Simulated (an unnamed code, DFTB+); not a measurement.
## Group exchange: N2H4 + HOCN → H3NO + CH2N2

Species: N2H4 (hydrazine) `NN`, singlet; HOCN (cyanic acid) `N#CO`, singlet; H3NO (hydroxylamine) `NO`, singlet; CH2N2 `N#CN`, singlet. The partners trade NH2 for OH: N–NH2 and C–OH bonds give way to N–OH and C–NH2.

Shapes, held fixed at every level: PBE0-D4/def2-TZVP. Flexible molecules stand in one conformer, not always the lowest. Programs: unnamed code, DFTB+ 25.1. The zero-point and thermal change to 298 K, harmonic and unscaled (PBE0-D4/def2-TZVP), is -0.8 kJ/mol.

```json
{"level": "DFTB2", "kind": "semi-empirical", "ΔH(298 K) (kJ/mol)": "-17.3", "less CCSD(T)/CBS estimate": "-28.4", "core time (sum over the molecules)": "–"}
{"level": "B3LYP-D4/def2-TZVPP", "kind": "global hybrid", "ΔH(298 K) (kJ/mol)": "+7.5", "less CCSD(T)/CBS estimate": "-3.6", "core time (sum over the molecules)": "13 s"}
{"level": "BHLYP-D4/def2-TZVPP", "kind": "global hybrid", "ΔH(298 K) (kJ/mol)": "+10.5", "less CCSD(T)/CBS estimate": "-0.6", "core time (sum over the molecules)": "9.4 s"}
{"level": "wB97M-V/def2-TZVPP", "kind": "range-separated hybrid", "ΔH(298 K) (kJ/mol)": "+9.5", "less CCSD(T)/CBS estimate": "-1.6", "core time (sum over the molecules)": "31 s"}
{"level": "wB97X-V/def2-TZVPP", "kind": "range-separated hybrid", "ΔH(298 K) (kJ/mol)": "+9.6", "less CCSD(T)/CBS estimate": "-1.5", "core time (sum over the molecules)": "30 s"}
{"level": "MP2/def2-TZVPP", "kind": "perturbation theory", "ΔH(298 K) (kJ/mol)": "+13.1", "less CCSD(T)/CBS estimate": "+2.0", "core time (sum over the molecules)": "–"}
{"level": "CCSD/def2-SVP", "kind": "coupled cluster or CI", "ΔH(298 K) (kJ/mol)": "+11.9", "less CCSD(T)/CBS estimate": "+0.8", "core time (sum over the molecules)": "–"}
{"level": "CCSD(T)/def2-TZVPP", "kind": "coupled cluster or CI", "ΔH(298 K) (kJ/mol)": "+10.4", "less CCSD(T)/CBS estimate": "-0.7", "core time (sum over the molecules)": "33 s"}
{"level": "CCSD(T)/CBS estimate", "kind": "coupled cluster or CI", "ΔH(298 K) (kJ/mol)": "+11.1", "less CCSD(T)/CBS estimate": "0.0", "core time (sum over the molecules)": "10 min"}
```

The highest level, CCSD(T)/CBS estimate, gives ΔH(298 K) = +11.1 kJ/mol; the levels span -17.3 to +13.1. They disagree on the sign: 8 of 9 are positive. The column of differences is taken from that level and isn't an error. No measured value is set beside it here. The CBS estimate extrapolates MP2 from def2-TZVPP and def2-QZVPP and adds CCSD(T) − MP2 in the triple-zeta set, cores frozen. Core time is wall time times threads, on shared x86 and Arm servers, and rough.

Time and hardware: wall time, on various AMD EPYC, Arm Neoverse and Intel Xeon processors (where recorded): BHLYP-D4/def2-TZVPP single point in the unnamed code (4 runs, 4 to 6 atoms), 0.5 to 1.6 s each on 2 to 4 threads; CCSD(T)/def2-TZVPP single point in the unnamed code (4 runs, 4 to 6 atoms), 2.1 to 6.6 s each on 2 to 4 threads; PBE0-D4/def2-TZVP vibrational analysis in the unnamed code (4 runs, 4 to 6 atoms), 9 to 22 s each on 2 to 4 threads. Each time covers all that its run computed. Some hosts were shared with other jobs. The unnamed code was a development build.
